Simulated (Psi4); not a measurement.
# NOF (nitrosyl fluoride): SCAN/cc-pVDZ (sweep point 6)

What is the vertical ionisation energy of NOF (nitrosyl fluoride) at SCAN/cc-pVDZ (sweep point 6)? The job is set up through a Python script.

The calculation is run with Psi4 1.11.

4 further runs of the same task are left out: 4 set aside as unsound or not needed.

## Step 1: The structure to begin with

NOF has 3 atoms, charge 0, and is taken as a singlet. As SMILES, `O=NF`. The coordinates come from a GFN2-xTB relaxation.

Bond lengths: O1–N2 1.139 Å, N2–F3 1.492 Å. Angles: O1–N2–F3 111.3°.

## Step 2: The energy at SCAN/cc-pVDZ (sweep point 6)

The input, run.py:

```python
import psi4

psi4.set_memory('1600 MB')
psi4.set_num_threads(1)
psi4.set_output_file('output.dat', False)

m = psi4.geometry("""
0 1
O      1.66530225     0.45933573     0.96725632
N      0.27829997    -0.91016769     0.05497213
F     -1.94362111     0.45085086    -1.02224735
units bohr
symmetry c1
""")

psi4.set_options({
    'basis': 'cc-pVDZ',
    'puream': True,
    'scf_type': 'pk',
    'dft_radial_points': 99,
    'dft_spherical_points': 590,
})

result = psi4.energy('scan', molecule=m)
print(f'scan energy: {result:.10f} Eh')
```

On the command line:

```bash
python run.py
```

output.dat:

```text
[...]
  Running in c1 symmetry.
[...]
  Nuclear repulsion =   65.836732049838020
[...]
  Multiplicity = 1
[...]
  Nalpha       = 12
  Nbeta        = 12
[...]
    Number of basis functions: 42
[...]
   @RKS iter   1:  -229.60527346413298   -3.01078e-01   9.51529e-03 ADIIS/DIIS
[...]
   @RKS iter   8:  -229.65723706441523   -1.70125e-08   9.70365e-07 DIIS
[...]
    Orbital Energies [Eh]
    ---------------------
    Doubly Occupied:
       1A    -24.497109     2A    -19.106298     3A    -14.394794
       4A     -1.268807     5A     -1.123683     6A     -0.674208
       7A     -0.541501     8A     -0.523198     9A     -0.498610
      10A     -0.358367    11A     -0.340652    12A     -0.298581
[...]
  @RKS Final Energy:  -229.65723706441523
   => Energetics <=
    Nuclear Repulsion Energy =             65.8367320498380195
    One-Electron Energy =                -447.0691332184129578
    Two-Electron Energy =                 177.3299204388212900
    DFT Exchange-Correlation Energy =     -25.7547563346615718
    Empirical Dispersion Energy =           0.0000000000000000
    VV10 Nonlocal Energy =                  0.0000000000000000
    Total Energy =                       -229.6572370644152272
[...]
 Multipole Moments:
 ------------------------------------------------------------------------------------
     Multipole            Electronic (a.u.)      Nuclear  (a.u.)        Total (a.u.)
 ------------------------------------------------------------------------------------
 L = 1.  Multiply by 2.5417464519 to convert [e a0] to [Debye]
 Dipole X            :         -0.5627879            1.0280149            0.4652270
 Dipole Y            :          0.0537605           -0.1911438           -0.1373833
 Dipole Z            :         -0.0000000            0.0000000           -0.0000000
 Magnitude           :                                                    0.4850879
[...]
```

Standard output:

```text
scan energy: -229.6572370644 Eh
```

Wall time 5.1 s (1 thread of Intel Xeon 6975P-C (Granite Rapids), shared host); peak memory 0.72 GiB.

## Step 3: The doublet cation, same level

The input, fno.py:

```python
import psi4

psi4.set_memory(1600000000)
psi4.set_num_threads(1)
psi4.set_output_file('fno.out', False)

m = psi4.geometry("""
1 2
O      1.66530225     0.45933573     0.96725632
N      0.27829997    -0.91016769     0.05497213
F     -1.94362111     0.45085086    -1.02224735
units bohr
symmetry c1
""")

psi4.set_options({
    'basis': 'cc-pVDZ',
    'reference': 'uks',
    'puream': True,
    'scf_type': 'pk',
    'dft_radial_points': 99,
    'dft_spherical_points': 590,
    'maxiter': 150,
})

energy_value = psi4.energy('scan')
print(f'scan energy: {energy_value:.10f} Eh')
```

On the command line:

```bash
python fno.py
```

fno.out:

```text
[...]
  Running in c1 symmetry.
[...]
  Nuclear repulsion =   65.836732049838020
[...]
  Multiplicity = 2
[...]
  Nalpha       = 12
  Nbeta        = 11
[...]
    Number of basis functions: 42
[...]
   @UKS iter   1:  -229.14633850420813    1.57857e-01   7.49511e-03 DIIS/ADIIS
[...]
   @UKS iter  11:  -229.18881071326902   -1.95069e-08   8.32320e-07 DIIS
[...]
   @S^2 Observed:                7.692183751E-01
[...]
    Orbital Energies [Eh]
    ---------------------
    Alpha Occupied:
       1A    -24.938864     2A    -19.553656     3A    -14.815786
       4A     -1.676454     5A     -1.544657     6A     -1.072088
       7A     -0.951040     8A     -0.907453     9A     -0.901173
      10A     -0.750980    11A     -0.738386    12A     -0.735211
    Alpha Virtual:
      13A     -0.544600    14A     -0.428074    15A     -0.042304
      16A      0.310243    17A      0.326503    18A      0.334577
      19A      0.456068    20A      0.515780    21A      0.569258
      22A      0.594729    23A      0.809329    24A      0.865672
      25A      0.904598    26A      1.224233    27A      1.231025
[...]
  @UKS Final Energy:  -229.18881071326902
   => Energetics <=
    Nuclear Repulsion Energy =             65.8367320498380195
    One-Electron Energy =                -437.4933625405892599
    Two-Electron Energy =                 167.7390426614415446
    DFT Exchange-Correlation Energy =     -25.2712228839593216
    Empirical Dispersion Energy =           0.0000000000000000
    VV10 Nonlocal Energy =                  0.0000000000000000
    Total Energy =                       -229.1888107132690209
[...]
 Multipole Moments:
 ------------------------------------------------------------------------------------
     Multipole            Electronic (a.u.)      Nuclear  (a.u.)        Total (a.u.)
 ------------------------------------------------------------------------------------
 L = 1.  Multiply by 2.5417464519 to convert [e a0] to [Debye]
 Dipole X            :         -0.4192793            1.0280149            0.6087356
 Dipole Y            :         -0.0707682           -0.1911438           -0.2619119
 Dipole Z            :         -0.0000000            0.0000000           -0.0000000
 Magnitude           :                                                    0.6626891
[...]
```

The script printed:

```text
scan energy: -229.1888107133 Eh
```

Wall time 8.7 s (1 thread of Intel Xeon 6975P-C (Granite Rapids), shared host); peak memory 0.73 GiB.

## Step 4: Summary of results

At SCAN/cc-pVDZ (sweep point 6):

| quantity | value |
| --- | --- |
| singlet NOF: total energy | -229.65724 Eh |
| singlet NOF: dipole moment | 1.23 D |
| singlet NOF: HOMO energy | -8.12 eV |
| singlet NOF: LUMO energy | -4.22 eV |
| singlet NOF: HOMO–LUMO gap | 3.90 eV |
| doublet cation: total energy | -229.18881 Eh |
| doublet cation: HOMO energy (highest over α and β) | -19.57 eV |
| doublet cation: LUMO energy (lowest over α and β) | -17.28 eV |
| doublet cation: ⟨S²⟩ | 0.769 |
| vertical ionisation energy (to the doublet cation) | 12.747 eV |

**Reading.** The vertical ionisation energy comes to 12.75 eV (294 kcal/mol). The negative HOMO energy of the first species, 8.12 eV, lies 4.62 eV below that difference.
